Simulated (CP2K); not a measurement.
# C3H6FN (SMILES C=C(F)NC) at MNDO

What is the vertical electron affinity of C3H6FN at MNDO? 

The results are computed with CP2K 2026.2.

## 1. The molecule

C3H6FN has 11 atoms, charge 0, and is taken as a singlet. As SMILES, `C=C(F)NC`. The coordinates come from a GFN2-xTB relaxation. This is one conformer, not always the lowest.

Bond lengths: C1–C2 1.327 Å, C2–F3 1.352 Å, C2–N4 1.374 Å, N4–C5 1.447 Å, C1–H6 1.072 Å, C1–H7 1.072 Å, N4–H8 1.009 Å, C5–H9 1.089 Å, C5–H10 1.097 Å, C5–H11 1.088 Å. Some angles: C1–C2–F3 119.5°, C1–C2–N4 127.7°, F3–C2–N4 112.7°, C2–N4–C5 121.0°, C2–C1–H6 121.2°, C2–C1–H7 120.5°, C2–N4–H8 112.8°, C5–N4–H8 114.8°, N4–C5–H9 108.6°, N4–C5–H10 112.7°.

## 2. The energy at MNDO

The input, qs.inp:

```
&FORCE_EVAL
   METHOD Quickstep
   &DFT
      &QS
         METHOD MNDO
         EPS_DEFAULT 1.0E-10
         &SE
            &COULOMB
               CUTOFF [angstrom] 50
               RC_RANGE [angstrom] 0
            &END COULOMB
            &EXCHANGE
               CUTOFF [angstrom] 50
               RC_RANGE [angstrom] 0
            &END EXCHANGE
         &END SE
      &END QS
      &POISSON
         PERIODIC NONE
         POISSON_SOLVER ANALYTIC
      &END POISSON
      &SCF
         SCF_GUESS ATOMIC
         EPS_SCF 1.0E-07
         MAX_SCF 100
         ADDED_MOS 8
         &DIAGONALIZATION
            ALGORITHM STANDARD
         &END DIAGONALIZATION
         &MIXING
            METHOD DIRECT_P_MIXING
            ALPHA 0.4
         &END MIXING
      &END SCF
      &PRINT
         &MOMENTS
            PERIODIC F
            REFERENCE COM
            MAX_MOMENT 1
         &END MOMENTS
         &MO ON
            ENERGIES T
            OCCUPATION_NUMBERS T
            NDIGITS 6
            &EACH
               QS_SCF 0
            &END EACH
            ADD_LAST NUMERIC
         &END MO
         &HIRSHFELD OFF
         &END HIRSHFELD
      &END PRINT
   &END DFT
   &SUBSYS
      &CELL
         ABC 20.6 19.2 17.7
         PERIODIC NONE
      &END CELL
      &COORD
         C     -1.848530     0.783150    -0.099620
         C     -0.530770     0.632810    -0.059570
         F      0.250110     1.685330     0.274110
         N      0.198790    -0.479880    -0.401660
         C      1.512260    -0.711470     0.160320
         H     -2.492350    -0.034480    -0.355350
         H     -2.293490     1.736790     0.104320
         H     -0.371580    -1.306530    -0.501450
         H      2.016180    -1.469550    -0.437450
         H      1.472780    -1.048000     1.203510
         H      2.086590     0.211840     0.112850
      &END COORD
      &TOPOLOGY
         &CENTER_COORDINATES
         &END CENTER_COORDINATES
      &END TOPOLOGY
   &END SUBSYS
&END FORCE_EVAL
&GLOBAL
   PROJECT_NAME qs
   RUN_TYPE ENERGY
   PRINT_LEVEL MEDIUM
&END GLOBAL
```

Run with:

```
$ OMP_NUM_THREADS=1 cp2k.psmp -i qs.inp > qs.out 2>&1
```

What it wrote:

```text
CP2K| version string:                                       CP2K version 2026.2
[...]
 GLOBAL| Method name                                                        CP2K
[...]
 GLOBAL| Run type                                                         ENERGY
[...]
                             - Atoms:                                         11
[...]
                             - Spherical basis functions:                     26
[...]
 Number of electrons:                                                         30
[...]
     1 P_Mix/Diag. 0.40E+00    0.0     0.86518350       -34.0873716607 -3.41E+01
[...]
    18 DIIS/Diag.  0.10E-06    0.0     0.00000005       -42.4389945624 -2.84E-13
  *** SCF run converged in    18 steps ***
  Core-core repulsion energy [eV]:                           2379.89845938206781
  Core Hamiltonian energy [eV]:                             -1862.35192409455362
  Two-electron integral energy [eV]:                        -3344.74061362139537
  Electronic energy [eV]:                                   -3534.72223090525131
  Total energy [eV]:                                        -1154.82377152318350
  Atomic reference energy [eV]:                              1153.69635909444492
  Heat of formation [kcal/mol]:                               -25.99875029908181
[...]
 SE_DIPOLE| Moment [Debye]          0.17322107       2.18655494      -0.39457648
 SE_DIPOLE| Derivative [a.u.]       0.00000000       0.00000000       0.00000000
 ENERGY| Total FORCE_EVAL ( QS ) energy [hartree]            -42.438994562378383
[...]
```

Wall time 0.46 s (1 thread of Arm Neoverse N1, shared host); peak memory 0.13 GiB.

## 3. The doublet anion at the same level

The input, calc.inp:

```
&GLOBAL
   PROJECT calc
   RUN_TYPE ENERGY
   PRINT_LEVEL MEDIUM
&END

&FORCE_EVAL
   METHOD QUICKSTEP
   &DFT
      CHARGE -1
      MULTIPLICITY 2
      UKS T
      &QS
         METHOD MNDO
         EPS_DEFAULT 1.0E-10
         &SE
            &COULOMB
               CUTOFF [angstrom] 50
               RC_RANGE [angstrom] 0
            &END
            &EXCHANGE
               CUTOFF [angstrom] 50
               RC_RANGE [angstrom] 0
            &END
         &END
      &END
      &POISSON
         PERIODIC NONE
         POISSON_SOLVER ANALYTIC
      &END
      &SCF
         SCF_GUESS ATOMIC
         EPS_SCF 1.0E-07
         MAX_SCF 80
         &DIAGONALIZATION
            ALGORITHM STANDARD
         &END
         &MIXING
            METHOD DIRECT_P_MIXING
            ALPHA 0.4
         &END
      &END
      &PRINT
         &MOMENTS
            PERIODIC F
            REFERENCE COM
            MAX_MOMENT 1
         &END
         &MO ON
            ENERGIES T
            OCCUPATION_NUMBERS T
            NDIGITS 6
            &EACH
               QS_SCF 0
            &END
            ADD_LAST NUMERIC
         &END
         &HIRSHFELD OFF
         &END
      &END
   &END
   &SUBSYS
      &CELL
         ABC 20.6 19.2 17.7
         PERIODIC NONE
      &END
      &COORD
         C     -1.848530     0.783150    -0.099620
         C     -0.530770     0.632810    -0.059570
         F      0.250110     1.685330     0.274110
         N      0.198790    -0.479880    -0.401660
         C      1.512260    -0.711470     0.160320
         H     -2.492350    -0.034480    -0.355350
         H     -2.293490     1.736790     0.104320
         H     -0.371580    -1.306530    -0.501450
         H      2.016180    -1.469550    -0.437450
         H      1.472780    -1.048000     1.203510
         H      2.086590     0.211840     0.112850
      &END
      &TOPOLOGY
         &CENTER_COORDINATES
         &END
      &END
   &END
&END
```

Run with:

```
$ OMP_NUM_THREADS=1 cp2k.psmp -i calc.inp -o calc.out
```

What it wrote:

```text
CP2K| version string:                                       CP2K version 2026.2
[...]
 GLOBAL| Method name                                                        CP2K
[...]
 GLOBAL| Run type                                                         ENERGY
[...]
                             - Atoms:                                         11
[...]
                             - Spherical basis functions:                     26
[...]
 Number of electrons:                                                         16
[...]
     1 P_Mix/Diag. 0.40E+00    0.0     0.39134447       -34.3409378721 -3.43E+01
[...]
    33 DIIS/Diag.  0.11E-06    0.0     0.00000009       -42.4176920176 -3.91E-13
  *** SCF run converged in    33 steps ***
  Core-core repulsion energy [eV]:                           2379.89845938206781
  Core Hamiltonian energy [eV]:                             -1891.80067309217679
  Two-electron integral energy [eV]:                        -3284.68377218243222
  Electronic energy [eV]:                                   -3534.14255918339268
  Total energy [eV]:                                        -1154.24409980132486
  Atomic reference energy [eV]:                              1153.69635909444492
  Heat of formation [kcal/mol]:                               -12.63120177125439
[...]
 SE_DIPOLE| Moment [Debye]         -3.47484932       2.48633118      -0.65493890
 SE_DIPOLE| Derivative [a.u.]       0.00000000       0.00000000       0.00000000
 ENERGY| Total FORCE_EVAL ( QS ) energy [hartree]            -42.417692017645109
[...]
```

Wall time 0.5 s (1 thread of Arm Neoverse N1, shared host); peak memory 0.13 GiB.

## 4. Results

Level: MNDO.

```
                                         quantity           value
                     singlet C3H6FN: total energy    -42.43899 Eh
                    singlet C3H6FN: dipole moment          2.23 D
                      singlet C3H6FN: HOMO energy        -9.15 eV
                      singlet C3H6FN: LUMO energy         0.94 eV
                    singlet C3H6FN: HOMO–LUMO gap        10.09 eV
                singlet C3H6FN: heat of formation  -26.0 kcal/mol
                      doublet anion: total energy    -42.41769 Eh
doublet anion: HOMO energy (highest over α and β)         0.22 eV
                 doublet anion: heat of formation  -12.6 kcal/mol
vertical electron affinity (to the doublet anion)       -0.580 eV
```

**Reading.** The anion lies 0.58 eV (55.9 kJ/mol) above the neutral: the electron isn't bound at this level. The HOMO (doublet anion) lies at positive energy, 0.22 eV: the electron is unbound at this level or held by a compact basis; values depend on the basis.
